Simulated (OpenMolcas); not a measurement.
# A workflow on Si2H5O (SMILES [SiH2]O[SiH3]), part 2 of 4

OpenMolcas 26.06.

### 4 The energy along one coordinate at CASPT2(3,3)/ANO-RCC-VDZP (DKH2, RICD fitting, ipea shift 0.25 Eh, pt2 variant SS) (run 3)

Input file step3.inp:

```
>>> COPY $CurrDir/step2.RasOrb $Project.RasOrb
>>> ForEach K in (1, 2, 3, 4, 5, 6, 7, 8, 9)

&GATEWAY
  COORD=$CurrDir/point$K.xyz
  BASIS=ANO-RCC-VDZP
  GROUP=NoSym
  RICD

&SEWARD

&RASSCF
  FILEORB=$Project.RasOrb
  SPIN=2
  NACTEL=3 0 0
  INACTIVE=19
  RAS2=3
  ORBLISTING=Nothing
  ORBAPPEAR=Compact

&CASPT2
  IMAGINARY=0.2
  FROZEN=11
>>> EndDo
```

Command:

```console
export MOLCAS_MEM=1860
pymolcas step3.inp > step3.log
```

Output:

```text
--- Start Module: gateway ---

                                              &GATEWAY

                       available to each process: 1.9 GB of memory, 1 thread

++    Symmetry information:
      ---------------------

                    Character Table for C1

                             E
                    a        1  x, y, xy, Rz, z, xz, Ry, yz, Rx, I
--

++    Basis set information:
      ----------------------

      Basis set label: SI.ANO-RCC...4S3P1D.

      Electronic valence basis set:
      ------------------
      Associated Effective Charge  14.000000 au
      Associated Actual Charge     14.000000 au
      Nuclear Model: Point charge

      Shell  nPrim  nBasis  Cartesian Spherical Contaminant
         s      17       4        X
         p      12       3        X
         d       5       1                 X

      Basis set label: O.ANO-RCC...3S2P1D.

      Electronic valence basis set:
      ------------------
      Associated Effective Charge   8.000000 au
      Associated Actual Charge      8.000000 au
      Nuclear Model: Point charge

      Shell  nPrim  nBasis  Cartesian Spherical Contaminant
         s      14       3        X
         p       9       2        X
         d       4       1                 X

      Basis set label: SI.ANO-RCC...4S3P1D.

      Electronic valence basis set:
      ------------------
      Associated Effective Charge  14.000000 au
      Associated Actual Charge     14.000000 au
      Nuclear Model: Point charge

      Shell  nPrim  nBasis  Cartesian Spherical Contaminant
         s      17       4        X
         p      12       3        X
         d       5       1                 X

      Basis set label: H.ANO-RCC...2S1P.

      Electronic valence basis set:
      ------------------
      Associated Effective Charge   1.000000 au
      Associated Actual Charge      1.000000 au
      Nuclear Model: Point charge

      Shell  nPrim  nBasis  Cartesian Spherical Contaminant
         s       8       2        X
         p       4       1        X
--

++    Molecular structure info:
      -------------------------

                    ************************************************
                    **** Cartesian Coordinates / bohr, angstrom ****
                    ************************************************

     Center  Label                x              y              z                     x              y              z
        1      SI1             -2.245425       1.533840      -1.524911             -1.188228       0.811673      -0.806948
        2      O2              -0.665751      -0.527612      -0.523265             -0.352300      -0.279200      -0.276900
        3      SI3              1.445640      -1.366272       1.579622              0.765000      -0.723000       0.835900
[... 4 lines of this table left out ...]
        8      H8               3.541536       0.502667       1.643684              1.874100       0.266000       0.869800

                    ***************************************
                    *    InterNuclear Distances / bohr    *
                    ***************************************

               1 SI1           2 O2            3 SI3           4 H4            5 H5            6 H6
    1 SI1      0.000000
    2 O2       2.783567        0.000000
    3 SI3      5.627854        3.095716        0.000000
    4 H4       2.814982        4.525769        7.611668        0.000000
    5 H5       2.823353        4.591019        6.643446        4.630242        0.000000
    6 H6       7.548096        4.776314        2.801208        8.808818        8.779524        0.000000
    7 H7       6.886134        4.836119        2.807058        9.100266        8.168938        4.586470
    8 H8       6.677741        4.843387        2.808881        8.913041        6.474376        4.589265

               7 H7            8 H8
    7 H7       0.000000
    8 H8       4.576975        0.000000

                    *******************************************
                    *    InterNuclear Distances / angstrom    *
                    *******************************************

               1 SI1           2 O2            3 SI3           4 H4            5 H5            6 H6
    1 SI1      0.000000
    2 O2       1.473000        0.000000
    3 SI3      2.978132        1.638182        0.000000
    4 H4       1.489624        2.394934        4.027921        0.000000
    5 H5       1.494054        2.429463        3.515560        2.450218        0.000000
    6 H6       3.994281        2.527516        1.482335        4.661426        4.645924        0.000000
    7 H7       3.643985        2.559164        1.485431        4.815654        4.322816        2.427055
    8 H8       3.533708        2.563010        1.486396        4.716578        3.426092        2.428535

               7 H7            8 H8
    7 H7       0.000000
    8 H8       2.422031        0.000000

                    **************************************
                    *    Valence Bond Angles / degree    *
                    **************************************
                          Atom centers                 Phi
                      2 O2       1 SI1      4 H4       107.88
                      2 O2       1 SI1      5 H5       109.93
                      4 H4       1 SI1      5 H5       110.41
                      6 H6       3 SI3      7 H7       109.73
                      6 H6       3 SI3      8 H8       109.78
                      7 H7       3 SI3      8 H8       109.17
--

            Nuclear Potential Energy            156.16225803 au

--- Stop Module: gateway /rc=_RC_ALL_IS_WELL_ ---

--- Start Module: seward ---

[... 135 lines left out ...]
      Convergence after 25 iterations
[... 12 lines left out ...]
      conf/sym  111     Coeff  Weight
[... 14 lines left out ...]
      RASSCF energy for state  1                   -656.96817620
[... 42 lines left out ...]
      Dipole Moment (debye):
[... 124 lines left out ...]
      Imaginary shift                            0.20
[... 49 lines left out ...]
      Total energy:            -657.3247395538
[... 291 lines left out ...]
                                         RASSCF iterations: Energy and convergence statistics
[... 21 lines left out ...]
      energy=    -656.995135
[... 11 lines left out ...]
++    Final optimization conditions:
[... 17 lines left out ...]
      Von Neumann Entropy (Root   1) =  0.55900
[... 111 lines left out ...]
 ###    WARNING: User changed nr of frozen orbitals.                         ###
[... 87 lines left out ...]
      Reference energy:        -656.9951348023
[... 226 lines left out ...]
      Nuclear repulsion energy =  144.39540809
[... 88 lines left out ...]
      printout of CI-coefficients larger than  0.05 for root  1
[... 9 lines left out ...]
      *                                                    Final results                                                     *
[... 19 lines left out ...]
::    RASSCF root number  1 Total energy:   -656.98692166
[... 100 lines left out ...]
      Spin density orbitals for root   1 are written to the SPDORB.1 file
[... 97 lines left out ...]
  FINAL CASPT2 RESULT:
[... 25 lines left out ...]
::    CASPT2 Root  1     Total energy:   -657.34889908
[... 288 lines left out ...]
      Note: transformation to natural orbitals
[... 8 lines left out ...]
      Natural orbitals and occupation numbers for root  1
[... 20 lines left out ...]
      Final state energy(ies):
[... 102 lines left out ...]
      Natural orbitals for root   1 are written to the RASORB.1 file
[... 72 lines left out ...]
 Compute H0 matrices for state    1
[... 33 lines left out ...]
      Reference weight:           0.88296
[... 299 lines left out ...]
      Convergence after 19 iterations
[... 12 lines left out ...]
      conf/sym  111     Coeff  Weight
[... 15 lines left out ...]
      RASSCF energy for state  1                   -656.89747497
[... 42 lines left out ...]
      Dipole Moment (debye):
[... 124 lines left out ...]
      Imaginary shift                            0.20
[... 49 lines left out ...]
      Total energy:            -657.2592536207
[... 292 lines left out ...]
                                         RASSCF iterations: Energy and convergence statistics
[... 21 lines left out ...]
      energy=    -656.849339
[... 15 lines left out ...]
++    Final optimization conditions:
[... 17 lines left out ...]
      Von Neumann Entropy (Root   1) =  0.94817
[... 112 lines left out ...]
 ###    WARNING: User changed nr of frozen orbitals.                         ###
[... 88 lines left out ...]
      Reference energy:        -656.8493393696
[... 228 lines left out ...]
      Nuclear repulsion energy =  116.51328773
[... 88 lines left out ...]
      printout of CI-coefficients larger than  0.05 for root  1
[... 9 lines left out ...]
      *                                                    Final results                                                     *
[... 19 lines left out ...]
::    RASSCF root number  1 Total energy:   -656.85209310
[... 102 lines left out ...]
      Spin density orbitals for root   1 are written to the SPDORB.1 file
[... 98 lines left out ...]
  FINAL CASPT2 RESULT:
[... 30 lines left out ...]
::    CASPT2 Root  1     Total energy:   -657.18237023
[... 288 lines left out ...]
      Note: transformation to natural orbitals
[... 8 lines left out ...]
      Natural orbitals and occupation numbers for root  1
[... 20 lines left out ...]
      Final state energy(ies):
[... 103 lines left out ...]
      Natural orbitals for root   1 are written to the RASORB.1 file
[... 72 lines left out ...]
 Compute H0 matrices for state    1
[... 34 lines left out ...]
      Reference weight:           0.89095
[... 305 lines left out ...]
      Convergence after 26 iterations
[... 12 lines left out ...]
      conf/sym  111     Coeff  Weight
[... 14 lines left out ...]
      RASSCF energy for state  1                   -656.85329624
[... 42 lines left out ...]
      Dipole Moment (debye):
[... 54 lines left out ...]
      NBO located      0.997 non-bonded electrons on atom SI1
      NBO located      1.000 non-bonded electrons on atom SI1
      NBO located      0.999 non-bonded electrons on atom SI1
      NBO located      0.999 non-bonded electrons on atom SI1
      NBO located      0.999 non-bonded electrons on atom O2
      NBO located      0.965 non-bonded electrons on atom SI3
      NBO located      0.998 non-bonded electrons on atom SI3
      NBO located      1.000 non-bonded electrons on atom SI3
      NBO located      1.000 non-bonded electrons on atom SI3
      NBO located      1.000 non-bonded electrons on atom SI3
      The remaining    9.618 electrons are to be considered as diffuse
--

--

      Average orbitals are written to the RASORB file
      Natural orbitals for root   1 are written to the RASORB.1 file
      Spin density orbitals for root   1 are written to the SPDORB.1 file

--- Stop Module: rasscf /rc=_RC_ALL_IS_WELL_ ---
--- Module rasscf spent 2 seconds ---

--- Start Module: caspt2 ---

                                              &CASPT2

                       available to each process: 1.9 GB of memory, 1 thread

 ###############################################################################
 ###    WARNING: User changed nr of frozen orbitals.                         ###
 ###############################################################################

++    Wave function specifications:
      -----------------------------

      Number of closed shell electrons          16
      Number of electrons in active shells       3
      Max number of holes in RAS1 space          0
      Max number of electrons in RAS3 space      0
      Number of inactive orbitals                8
      Number of active orbitals                  3
      Number of secondary orbitals              53
      Spin quantum number                      0.5
      State symmetry                             1
      Number of CSFs                             8
      Number of CASSCF root(s) available         1
      CASPT2 state passed to geometry opt.       1
      A file JOBMIX will be created
      This is a CASSCF or RASSCF reference function
--

++    Orbital specifications:
      -----------------------

      Symmetry species                           1
                                                 a
      Frozen orbitals                           11
      Inactive orbitals                          8
      Active orbitals                            3
      Secondary orbitals                        53
      Deleted orbitals                           0
      Number of basis functions                 75
--

++    CASPT2 specifications:
      ----------------------

      Type of calculation                        SS-CASPT2
      Fock operator                              state-specific
      IPEA shift                                 0.25
      Real shift                                 0.00
      Imaginary shift                            0.20
      The input orbitals will be transformed to quasi-canonical
--

--------------------------------------------------------------------------------
 Estimated memory requirements:
  POLY3 :                   250248
  RHS:                      369416
  SIGMA :                   387376
  PRPCTL:                        0
 Available workspace:    232486968

++ CASPT2 computation for group   1

********************************************************************************
 Multi-State initialization phase begins for group   1
--------------------------------------------------------------------------------
********************************************************************************
 Compute H0 matrices for state    1
--------------------------------------------------------------------------------
--------------------------------------------------------------------------------
 H0 matrices have been computed.

********************************************************************************
  CASPT2 EQUATION SOLUTION
--------------------------------------------------------------------------------

  Total nr of CASPT2 parameters:
   Before reduction:      189991
   After  reduction:      182796

 Variance of |WF0>:       1.0473811794

 The contributions to the second order correlation energy in atomic units.
-----------------------------------------------------------------------------------------------------------------------------
  IT.      VJTU        VJTI        ATVX        AIVX        VJAI        BVAT        BJAT        BJAI        TOTAL       RNORM
-----------------------------------------------------------------------------------------------------------------------------
   1    -0.000003   -0.000095   -0.000005   -0.010903   -0.014125   -0.008948   -0.055655   -0.233620   -0.323353    0.004461
   2    -0.000003   -0.000103   -0.000005   -0.010961   -0.014168   -0.009085   -0.055816   -0.233795   -0.323935    0.000924
   3    -0.000003   -0.000104   -0.000005   -0.010956   -0.014170   -0.009081   -0.055806   -0.233787   -0.323912    0.000238
   4    -0.000003   -0.000104   -0.000005   -0.010956   -0.014169   -0.009077   -0.055799   -0.233780   -0.323892    0.000041
   5    -0.000003   -0.000104   -0.000005   -0.010956   -0.014169   -0.009077   -0.055799   -0.233780   -0.323892    0.000007
   6    -0.000003   -0.000104   -0.000005   -0.010956   -0.014169   -0.009077   -0.055799   -0.233780   -0.323892    0.000001
-----------------------------------------------------------------------------------------------------------------------------

  FINAL CASPT2 RESULT:

      Reference energy:        -656.8532962388
      E2 (Non-variational):      -0.3238922619
      Shift correction:          -0.0022009707
      E2 (Variational):          -0.3260932326
      Total energy:            -657.1793894713
      Residual norm:              0.0000001615
      Reference weight:           0.89119

      Contributions to the CASPT2 correlation energy
      Active & Virtual Only:         -0.0090816103
      One Inactive Excited:          -0.0667573984
      Two Inactive Excited:          -0.2480532532

++ Denominators, etc.
--------------------------------------------------------------------------------------------------------------
 Report on small energy denominators, large coefficients, and large energy contributions.
CASE  SYMM ACTIVE-MIX  NON-ACTIVE INDICES          DENOMINATOR     RHS VALUE       COEFFICIENT     CONTRIBUTION
VJTU     1  Mu1.0001  In1.018                       0.27606367      0.00000004      0.00000040      0.00000000
VJTU     1  Mu1.0001  In1.019                       0.26061812      0.00000745     -0.00004280     -0.00000000
AIVX     1  Mu1.0007  In1.018 Se1.036               1.49104578     -0.04154110      0.02569009     -0.00106719
[... 6 lines of this table left out ...]
BJAIP    1  Se1.031 In1.018 Se1.031 In1.018         1.50335803      0.03960925     -0.02588712     -0.00102537
--

   (Skipping property calculation,
    use PROP keyword to activate)
--

  Total CASPT2 energies:
::    CASPT2 Root  1     Total energy:   -657.17938947

  A NEW JOBIPH FILE NAMED 'JOBMIX' IS PREPARED.
********************************************************************************
--- Stop Module: caspt2 /rc=_RC_ALL_IS_WELL_ ---

>>> END FOREACH

.##################.
.# Happy landing! #.
.##################.

    Timing: Wall=46.43 User=40.91 System=5.33
```

It took 47 s on 1 thread of Intel Xeon 6975P-C (Granite Rapids), shared host; peak memory 0.083 GiB.

The scan, from its lowest point:

```csv
O2–Si1 (Å),energy (kJ/mol)
1.473,81.0
1.637,0.0
1.801,17.6
2.046,110.7
2.373,252.9
2.783,401.5
3.274,454.8
3.928,458.9
4.910,462.6
```

[end of part 2 of 4]
